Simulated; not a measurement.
# CHSi radical: geometry and frequencies at several levels

Aim: geometry and frequencies at several levels, for CHSi radical, with the cost of each level. Spin multiplicity 2.

Program: an electronic-structure code. Level of theory: the levels named in each step. These are calculated values, not measurements.

### Step 1. The structure to begin with

Bond lengths: C1–Si2 1.726 Å, C1–H3 1.070 Å. Angles: Si2–C1–H3 180.0°.

Structure file:

```xyz
3

C     0.0000    0.0000   -0.2187
Si    0.0000    0.0000    1.5069
H     0.0000    0.0000   -1.2882
```

### Step 2. A rough first relaxation, PBE-D4/def2-SVP

Contents of input.yaml:

```yaml
crystal:
  periodic: [false, false, false]
  atoms:
    - { symbol: C, position_ang: [0.0, 0.0, -0.21867] }
    - { symbol: Si, position_ang: [0.0, 0.0, 1.5069] }
    - { symbol: H, position_ang: [0.0, 0.0, -1.28823] }
magnetization:
  spin_polarized: true
  initial_magnetization: 1
basis:
  gaussian: { orbitals: def2-SVP }
hamiltonian:
  xc: pbe
  dispersion: d4
relax:
  f_tol: 0.03
  max_steps: 200
```

Launch:

```console
dft run input.yaml --threads 1 --pin off --max-ram 2560MiB --backend cpu --events-out ev --progress --plain --runs-dir out
```

Output, cut to the lines that bear on the results:

```text
Warning: RAYON_NUM_THREADS=1 ignored (pool sized by the plan → 1); use --threads N
[...]
Functional definition: PBE
[...]
412 factors; their error is unknown
[...]
mean field -8917.88489337 eV, -327.7262250720 hartree, gradient 5.2e-5 eV, S^2 0.756283; 7 other end points of the search recorded, 0 dependent functions left out
[...]
reference -8917.88491739 eV, -327.7262259546 hartree; 11, 10 occupied and 26, 27 virtual orbitals, 412 factors
relax step   1: F+E_penalty+E_count = -8917.92523840 eV  Δ(F+E_penalty+E_count) = +0.000e0 eV  max|allowed force component| = 1.599e0 eV/Å  Δτ_max = 0.0000 Å  (174 SCF iters, accepted)
[...]
relax step   2: F+E_penalty+E_count = -8917.94305654 eV  Δ(F+E_penalty+E_count) = -1.782e-2 eV  max|allowed force component| = 4.456e-1 eV/Å  Δτ_max = 0.0119 Å  (32 SCF iters, accepted)
[...]
relax step   3: F+E_penalty+E_count = -8917.94447830 eV  Δ(F+E_penalty+E_count) = -1.422e-3 eV  max|allowed force component| = 1.743e-2 eV/Å  Δτ_max = 0.0041 Å  (33 SCF iters, accepted)
412 factors; their error is unknown
[...]
mean field -8917.90411763 eV, -327.7269315502 hartree, gradient 1.8e-5 eV, S^2 0.755981; 5 other end points of the search recorded, 0 dependent functions left out
[...]
reference -8917.90414173 eV, -327.7269324362 hartree; 11, 10 occupied and 26, 27 virtual orbitals, 412 factors
Total energy: -8917.94450241 eV, -327.7284156637 hartree
Atom 0 at    -0.000000    -0.000000    -0.204295 Å, force     0.000000    -0.000000     0.017428 eV/Å
Atom 1 at     0.000000     0.000000     1.507034 Å, force    -0.000000     0.000000    -0.011241 eV/Å
Atom 2 at     0.000000     0.000000    -1.302739 Å, force    -0.000000     0.000000    -0.006187 eV/Å
Dipole moment:     0.000000     0.000000    -0.087069 e Å
```

Run time: 13 s. Hardware: 1 thread of Intel Xeon at 2.50GHz (Skylake/Cascade Lake), shared host; peak memory 0.12 GiB.

Step by step:

| step | energy from step 1 (eV) | largest force component (eV/Å) |
| --- | --- | --- |
| 1 | 0.0000 | 1.5994 |
| 2 | -0.0178 | 0.4456 |
| 3 | -0.0192 | 0.0174 |

Step 1 is the start.

Before: Bond lengths: C1–Si2 1.726 Å, C1–H3 1.070 Å. Angles: Si2–C1–H3 180.0°.

After: Bond lengths: C1–Si2 1.711 Å, C1–H3 1.098 Å. Angles: Si2–C1–H3 180.0°.

### Step 3. Relaxation, HF/STO-3G

Contents of input.yaml:

```yaml
crystal:
  periodic: [false, false, false]
  atoms:
    - { symbol: C, position_ang: [0.0, 0.0, -0.20429549] }
    - { symbol: Si, position_ang: [0.0, 0.0, 1.50703418] }
    - { symbol: H, position_ang: [0.0, 0.0, -1.30273868] }
magnetization:
  spin_polarized: true
  initial_magnetization: 1
basis:
  gaussian: { orbitals: STO-3G }
hamiltonian:
  xc: hf
relax:
  f_tol: 0.002
  max_steps: 150
```

Launch:

```console
dft run input.yaml --threads 1 --pin off --max-ram 2560MiB --backend cpu --events-out ev --progress --plain --runs-dir out
```

Output, cut to the lines that bear on the results:

```text
Warning: RAYON_NUM_THREADS=1 ignored (pool sized by the plan → 1); use --threads N
[...]
Functional definition: HF
[...]
190 factors; integrals over basis functions are off by at most 9.1e-6 eV
[...]
mean field -8800.64180583 eV, -323.4176210748 hartree, gradient 5.9e-5 eV, S^2 1.383613; 7 other end points of the search recorded, 0 dependent functions left out
[...]
reference -8800.64180583 eV, -323.4176210748 hartree; 11, 10 occupied and 4, 5 virtual orbitals, 190 factors
relax step   1: F+E_penalty+E_count = -8800.64180583 eV  Δ(F+E_penalty+E_count) = +0.000e0 eV  max|allowed force component| = 9.465e-1 eV/Å  Δτ_max = 0.0000 Å  (223 SCF iters, accepted)
[...]
relax step   4: F+E_penalty+E_count = -8800.64966962 eV  Δ(F+E_penalty+E_count) = -1.329e-5 eV  max|allowed force component| = 1.288e-2 eV/Å  Δτ_max = 0.0005 Å  (58 SCF iters, accepted)
[...]
relax step   5: F+E_penalty+E_count = -8800.64967176 eV  Δ(F+E_penalty+E_count) = -2.146e-6 eV  max|allowed force component| = 2.100e-5 eV/Å  Δτ_max = 0.0003 Å  (57 SCF iters, accepted)
190 factors; integrals over basis functions are off by at most 9.0e-6 eV
[...]
mean field -8800.64967176 eV, -323.4179101427 hartree, gradient 3.8e-5 eV, S^2 1.389998; 6 other end points of the search recorded, 0 dependent functions left out
[...]
reference -8800.64967176 eV, -323.4179101427 hartree; 11, 10 occupied and 4, 5 virtual orbitals, 190 factors
Total energy: -8800.64967176 eV, -323.4179101427 hartree
Atom 0 at     0.000000    -0.000000    -0.211980 Å, force     0.000000    -0.000000    -0.000021 eV/Å
Atom 1 at    -0.000000     0.000000     1.504008 Å, force    -0.000000     0.000000     0.000013 eV/Å
Atom 2 at    -0.000000     0.000000    -1.292028 Å, force    -0.000000     0.000000     0.000008 eV/Å
Dipole moment:    -0.000000    -0.000000     0.030587 e Å
```

It took 4.7 s on 1 thread of Intel Xeon at 2.50GHz (Skylake/Cascade Lake), shared host; peak memory 0.095 GiB.

The steps of the relaxation:

```
step  E - E(step 1) (eV)  largest force component (eV/Å)
   1              0.0000                          0.9465
   2             -0.0078                          0.0930
   3             -0.0078                          0.0278
   4             -0.0079                          0.0129
   5             -0.0079                          0.0000
```

Step 1 is the start.

Before: Bond lengths: C1–Si2 1.711 Å, C1–H3 1.098 Å. Angles: Si2–C1–H3 180.0°.

After: Bond lengths: C1–Si2 1.716 Å, C1–H3 1.080 Å. Angles: Si2–C1–H3 180.0°.

### Step 4. Frequencies, HF/STO-3G

Contents of input.yaml:

```yaml
crystal:
  periodic: [false, false, false]
  atoms:
    - { symbol: C, position_ang: [0.0, 0.0, -0.21198003] }
    - { symbol: Si, position_ang: [0.0, 0.0, 1.50400767] }
    - { symbol: H, position_ang: [0.0, 0.0, -1.29202762] }
magnetization:
  spin_polarized: true
  initial_magnetization: 1
basis:
  gaussian: { orbitals: STO-3G }
hamiltonian:
  xc: hf
phonons: {}
```

Launch:

```console
dft run input.yaml --threads 1 --pin off --max-ram 2560MiB --backend cpu --events-out ev --progress --plain --runs-dir out
```

Output, cut to the lines that bear on the results:

```text
Warning: RAYON_NUM_THREADS=1 ignored (pool sized by the plan → 1); use --threads N
[...]
[... 1 set-up line as earlier in the session ...]
[...]
190 factors; integrals over basis functions are off by at most 9.0e-6 eV
[...]
mean field -8800.64967176 eV, -323.4179101427 hartree, gradient 5.5e-5 eV, S^2 1.389996; 4 other end points of the search recorded, 0 dependent functions left out
[...]
reference -8800.64967176 eV, -323.4179101427 hartree; 11, 10 occupied and 4, 5 virtual orbitals, 190 factors
[...]
190 factors; integrals over basis functions are off by at most 9.0e-6 eV
mean field -8800.64967430 eV, -323.4179102357 hartree, gradient 1.2e-6 eV, S^2 1.390003; 0 other end points of the search recorded, 0 dependent functions left out
[...]
reference -8800.64967430 eV, -323.4179102357 hartree; 11, 10 occupied and 4, 5 virtual orbitals, 190 factors
[...]
190 factors; integrals over basis functions are off by at most 9.0e-6 eV
[...]
reference -8800.64952833 eV, -323.4179048715 hartree; 11, 10 occupied and 4, 5 virtual orbitals, 190 factors
[...]
190 factors; integrals over basis functions are off by at most 9.0e-6 eV
mean field -8800.64952948 eV, -323.4179049139 hartree, gradient 1.5e-6 eV, S^2 1.390135; 0 other end points of the search recorded, 0 dependent functions left out
[...]
reference -8800.64952948 eV, -323.4179049139 hartree; 11, 10 occupied and 4, 5 virtual orbitals, 190 factors
WARN: phonons: modes at or below zero, which the zero-point energy, F, S and C_V leave out: 1, the lowest at -319.10 cm⁻¹. A minimum has none, and a first-order saddle one
Total energy: -8800.64967176 eV, -323.4179101427 hartree
Atom 0 at     0.000000     0.000000    -0.211980 Å, force     0.000000    -0.000000    -0.000015 eV/Å
Atom 1 at     0.000000     0.000000     1.504008 Å, force     0.000000     0.000000     0.000000 eV/Å
Atom 2 at     0.000000     0.000000    -1.292028 Å, force    -0.000000     0.000000     0.000015 eV/Å
Dipole moment:     0.000000    -0.000000     0.030586 e Å
Vibrations: -319.10 303.95 879.90 3669.34 cm⁻¹, zero-point energy 0.300860 eV
```

Wall time 6.3 s (1 thread of Intel Xeon at 2.50GHz (Skylake/Cascade Lake), shared host); peak memory 0.077 GiB.

Harmonic frequencies (cm⁻¹; negative: imaginary): -319, 304, 880, 3669.

### Step 5. Relaxation, HF/6-31G*

Contents of input.yaml:

```yaml
crystal:
  periodic: [false, false, false]
  atoms:
    - { symbol: C, position_ang: [0.0, 0.0, -0.20429549] }
    - { symbol: Si, position_ang: [0.0, 0.0, 1.50703418] }
    - { symbol: H, position_ang: [0.0, 0.0, -1.30273868] }
magnetization:
  spin_polarized: true
  initial_magnetization: 1
basis:
  gaussian: { orbitals: "6-31G*" }
hamiltonian:
  xc: hf
relax:
  f_tol: 0.002
  max_steps: 150
```

Launch:

```console
dft run input.yaml --threads 1 --pin off --max-ram 2560MiB --backend cpu --events-out ev --progress --plain --runs-dir out
```

Output, cut to the lines that bear on the results:

```text
Warning: RAYON_NUM_THREADS=1 ignored (pool sized by the plan → 1); use --threads N
[...]
[... 1 set-up line as earlier in the session ...]
[...]
367 factors; integrals over basis functions are off by at most 4.0e-4 eV
[...]
mean field -8904.59970743 eV, -327.2380034937 hartree, gradient 4.8e-5 eV, S^2 1.180718; 2 other end points of the search recorded, 0 dependent functions left out
[...]
reference -8904.59970743 eV, -327.2380034937 hartree; 11, 10 occupied and 25, 26 virtual orbitals, 367 factors
relax step   1: F+E_penalty+E_count = -8904.59970743 eV  Δ(F+E_penalty+E_count) = +0.000e0 eV  max|allowed force component| = 1.368e0 eV/Å  Δτ_max = 0.0000 Å  (175 SCF iters, accepted)
[...]
relax step   3: F+E_penalty+E_count = -8904.61707317 eV  Δ(F+E_penalty+E_count) = -8.934e-4 eV  max|allowed force component| = 5.056e-2 eV/Å  Δτ_max = 0.0031 Å  (62 SCF iters, accepted)
[...]
relax step   4: F+E_penalty+E_count = -8904.61713251 eV  Δ(F+E_penalty+E_count) = -5.933e-5 eV  max|allowed force component| = 1.709e-3 eV/Å  Δτ_max = 0.0015 Å  (51 SCF iters, accepted)
367 factors; integrals over basis functions are off by at most 3.6e-4 eV
[...]
mean field -8904.61713251 eV, -327.2386438533 hartree, gradient 1.3e-5 eV, S^2 1.201344; 5 other end points of the search recorded, 0 dependent functions left out
[...]
reference -8904.61713251 eV, -327.2386438533 hartree; 11, 10 occupied and 25, 26 virtual orbitals, 367 factors
Total energy: -8904.61713251 eV, -327.2386438533 hartree
Atom 0 at    -0.000000     0.000000    -0.217479 Å, force    -0.000000     0.000000    -0.000645 eV/Å
Atom 1 at     0.000000    -0.000000     1.504797 Å, force     0.000000    -0.000000     0.001709 eV/Å
Atom 2 at     0.000000    -0.000000    -1.287319 Å, force     0.000000    -0.000000    -0.001063 eV/Å
Dipole moment:     0.000000    -0.000000    -0.185775 e Å
```

Run time: 11 s. Hardware: 1 thread of Intel Xeon at 2.50GHz (Skylake/Cascade Lake), shared host; peak memory 0.099 GiB.

Relaxation path:

```csv
step,E - E(step 1) (eV),largest force component (eV/Å)
1,0.0000,1.3684
2,-0.0165,0.3511
3,-0.0174,0.0506
4,-0.0174,0.0017
```

Step 1 is the start.

Before: Bond lengths: C1–Si2 1.711 Å, C1–H3 1.098 Å. Angles: Si2–C1–H3 180.0°.

After: Bond lengths: C1–Si2 1.722 Å, C1–H3 1.070 Å. Angles: Si2–C1–H3 180.0°.

### Step 6. Frequencies, HF/6-31G*

Contents of input.yaml:

```yaml
crystal:
  periodic: [false, false, false]
  atoms:
    - { symbol: C, position_ang: [0.0, 0.0, -0.21747852] }
    - { symbol: Si, position_ang: [0.0, 0.0, 1.50479725] }
    - { symbol: H, position_ang: [0.0, 0.0, -1.28731872] }
magnetization:
  spin_polarized: true
  initial_magnetization: 1
basis:
  gaussian: { orbitals: "6-31G*" }
hamiltonian:
  xc: hf
phonons: {}
```

Launch:

```console
dft run input.yaml --threads 1 --pin off --max-ram 2560MiB --backend cpu --events-out ev --progress --plain --runs-dir out
```

Output, cut to the lines that bear on the results:

```text
Warning: RAYON_NUM_THREADS=1 ignored (pool sized by the plan → 1); use --threads N
[...]
[... 1 set-up line as earlier in the session ...]
[...]
367 factors; integrals over basis functions are off by at most 3.6e-4 eV
[...]
mean field -8904.61713250 eV, -327.2386438532 hartree, gradient 3.5e-5 eV, S^2 1.201345; 3 other end points of the search recorded, 0 dependent functions left out
[...]
reference -8904.61713250 eV, -327.2386438532 hartree; 11, 10 occupied and 25, 26 virtual orbitals, 367 factors
[...]
367 factors; integrals over basis functions are off by at most 3.6e-4 eV
[...]
mean field -8904.61713056 eV, -327.2386437818 hartree, gradient 2.1e-6 eV, S^2 1.201355; 0 other end points of the search recorded, 0 dependent functions left out
[...]
reference -8904.61713056 eV, -327.2386437818 hartree; 11, 10 occupied and 25, 26 virtual orbitals, 367 factors
[...]
367 factors; integrals over basis functions are off by at most 3.6e-4 eV
[...]
mean field -8904.61700210 eV, -327.2386390608 hartree, gradient 1.5e-6 eV, S^2 1.201197; 0 other end points of the search recorded, 0 dependent functions left out
[...]
reference -8904.61700210 eV, -327.2386390608 hartree; 11, 10 occupied and 25, 26 virtual orbitals, 367 factors
[...]
367 factors; integrals over basis functions are off by at most 3.6e-4 eV
[...]
mean field -8904.61700866 eV, -327.2386393021 hartree, gradient 2.3e-6 eV, S^2 1.201493; 0 other end points of the search recorded, 0 dependent functions left out
[...]
reference -8904.61700866 eV, -327.2386393021 hartree; 11, 10 occupied and 25, 26 virtual orbitals, 367 factors
Total energy: -8904.61713250 eV, -327.2386438532 hartree
Atom 0 at     0.000000     0.000000    -0.217479 Å, force    -0.000000     0.000000    -0.000651 eV/Å
Atom 1 at     0.000000     0.000000     1.504797 Å, force    -0.000000    -0.000000     0.001716 eV/Å
Atom 2 at     0.000000     0.000000    -1.287319 Å, force    -0.000000    -0.000000    -0.001065 eV/Å
Dipole moment:    -0.000000     0.000000    -0.185775 e Å
Vibrations: 280.59 493.69 846.71 3460.60 cm⁻¹, zero-point energy 0.315018 eV
```

Run time: 19 s. Hardware: 1 thread of Intel Xeon at 2.50GHz (Skylake/Cascade Lake), shared host; peak memory 0.087 GiB.

Harmonic frequencies (cm⁻¹; negative: imaginary): 281, 494, 847, 3461.

### Step 7. Relaxation, LDA/def2-SVP

Contents of input.yaml:

```yaml
crystal:
  periodic: [false, false, false]
  atoms:
    - { symbol: C, position_ang: [0.0, 0.0, -0.20429549] }
    - { symbol: Si, position_ang: [0.0, 0.0, 1.50703418] }
    - { symbol: H, position_ang: [0.0, 0.0, -1.30273868] }
magnetization:
  spin_polarized: true
  initial_magnetization: 1
basis:
  gaussian: { orbitals: def2-SVP }
hamiltonian:
  xc: lda
relax:
  f_tol: 0.002
  max_steps: 150
```

Launch:

```console
dft run input.yaml --threads 1 --pin off --max-ram 2560MiB --backend cpu --events-out ev --progress --plain --runs-dir out
```

Output, cut to the lines that bear on the results:

```text
Warning: RAYON_NUM_THREADS=1 ignored (pool sized by the plan → 1); use --threads N
[...]
Functional definition: SPW92
[...]
412 factors; their error is unknown
[...]
mean field -8881.64588240 eV, -326.3944659825 hartree, gradient 5.5e-5 eV, S^2 0.755278; 7 other end points of the search recorded, 0 dependent functions left out
[...]
reference -8881.64590473 eV, -326.3944668029 hartree; 11, 10 occupied and 26, 27 virtual orbitals, 412 factors
relax step   1: F+E_penalty+E_count = -8881.64588240 eV  Δ(F+E_penalty+E_count) = +0.000e0 eV  max|allowed force component| = 4.703e-1 eV/Å  Δτ_max = 0.0000 Å  (265 SCF iters, accepted)
[...]
relax step   3: F+E_penalty+E_count = -8881.64795631 eV  Δ(F+E_penalty+E_count) = -3.480e-4 eV  max|allowed force component| = 3.856e-3 eV/Å  Δτ_max = 0.0028 Å  (30 SCF iters, accepted)
[...]
relax step   4: F+E_penalty+E_count = -8881.64795643 eV  Δ(F+E_penalty+E_count) = -1.208e-7 eV  max|allowed force component| = 2.246e-4 eV/Å  Δτ_max = 0.0000 Å  (19 SCF iters, accepted)
412 factors; their error is unknown
[...]
mean field -8881.64795643 eV, -326.3945422017 hartree, gradient 7.2e-6 eV, S^2 0.755086; 8 other end points of the search recorded, 0 dependent functions left out
[...]
reference -8881.64797876 eV, -326.3945430224 hartree; 11, 10 occupied and 26, 27 virtual orbitals, 412 factors
Total energy: -8881.64797876 eV, -326.3945430224 hartree
Atom 0 at    -0.000000    -0.000000    -0.199817 Å, force    -0.000000     0.000000    -0.000191 eV/Å
Atom 1 at     0.000000     0.000000     1.501018 Å, force    -0.000000    -0.000000    -0.000033 eV/Å
Atom 2 at     0.000000     0.000000    -1.301201 Å, force     0.000000    -0.000000     0.000225 eV/Å
Dipole moment:     0.000000     0.000000    -0.098598 e Å
```

Wall time 15 s (1 thread of Intel Xeon at 2.50GHz (Skylake/Cascade Lake), shared host); peak memory 0.11 GiB.

Relaxation path:

| step | E - E(step 1) (eV) | largest force component (eV/Å) |
| --- | --- | --- |
| 1 | 0.0000 | 0.4703 |
| 2 | -0.0017 | 0.1760 |
| 3 | -0.0021 | 0.0039 |
| 4 | -0.0021 | 0.0002 |

Step 1 is the start.

Before: Bond lengths: C1–Si2 1.711 Å, C1–H3 1.098 Å. Angles: Si2–C1–H3 180.0°.

After: Bond lengths: C1–Si2 1.701 Å, C1–H3 1.101 Å. Angles: Si2–C1–H3 180.0°.

### Step 8. Frequencies, LDA/def2-SVP

Contents of input.yaml:

```yaml
crystal:
  periodic: [false, false, false]
  atoms:
    - { symbol: C, position_ang: [0.0, 0.0, -0.19981689] }
    - { symbol: Si, position_ang: [0.0, 0.0, 1.50101795] }
    - { symbol: H, position_ang: [0.0, 0.0, -1.30120105] }
magnetization:
  spin_polarized: true
  initial_magnetization: 1
basis:
  gaussian: { orbitals: def2-SVP }
hamiltonian:
  xc: lda
phonons: {}
```

Launch:

```console
dft run input.yaml --threads 1 --pin off --max-ram 2560MiB --backend cpu --events-out ev --progress --plain --runs-dir out
```

Output, cut to the lines that bear on the results:

```text
Warning: RAYON_NUM_THREADS=1 ignored (pool sized by the plan → 1); use --threads N
[...]
[... 1 set-up line as earlier in the session ...]
[...]
412 factors; their error is unknown
[...]
mean field -8881.64795649 eV, -326.3945422037 hartree, gradient 5.3e-6 eV, S^2 0.755086; 7 other end points of the search recorded, 0 dependent functions left out
[...]
reference -8881.64797878 eV, -326.3945430229 hartree; 11, 10 occupied and 26, 27 virtual orbitals, 412 factors
[...]
412 factors; their error is unknown
mean field -8881.64795069 eV, -326.3945419905 hartree, gradient 5.8e-6 eV, S^2 0.755086; 0 other end points of the search recorded, 0 dependent functions left out
[...]
reference -8881.64797299 eV, -326.3945428102 hartree; 11, 10 occupied and 26, 27 virtual orbitals, 412 factors
WARN: the results are in doubt because the forces break the atoms' symmetry
[...]
412 factors; their error is unknown
[...]
412 factors; their error is unknown
[...]
mean field -8881.64784886 eV, -326.3945382485 hartree, gradient 1.6e-6 eV, S^2 0.755080; 0 other end points of the search recorded, 0 dependent functions left out
[...]
reference -8881.64787115 eV, -326.3945390675 hartree; 11, 10 occupied and 26, 27 virtual orbitals, 412 factors
[...]
412 factors; their error is unknown
mean field -8881.64784877 eV, -326.3945382451 hartree, gradient 1.5e-6 eV, S^2 0.755091; 0 other end points of the search recorded, 0 dependent functions left out
[...]
reference -8881.64787107 eV, -326.3945390646 hartree; 11, 10 occupied and 26, 27 virtual orbitals, 412 factors
Total energy: -8881.64797878 eV, -326.3945430229 hartree
Atom 0 at     0.000000     0.000000    -0.199817 Å, force    -0.000000     0.000000    -0.000191 eV/Å
Atom 1 at     0.000000     0.000000     1.501018 Å, force     0.000000    -0.000000    -0.000033 eV/Å
Atom 2 at     0.000000     0.000000    -1.301201 Å, force     0.000000    -0.000000     0.000225 eV/Å
Dipole moment:    -0.000000     0.000000    -0.098597 e Å
Vibrations: 439.81 557.97 1032.10 3189.82 cm⁻¹, zero-point energy 0.323581 eV
```

Run time: 31 s. Hardware: 1 thread of Intel Xeon at 2.50GHz (Skylake/Cascade Lake), shared host; peak memory 0.095 GiB.

Harmonic frequencies (cm⁻¹; negative: imaginary): 440, 558, 1032, 3190.

(Continued in part 2 of 2.)
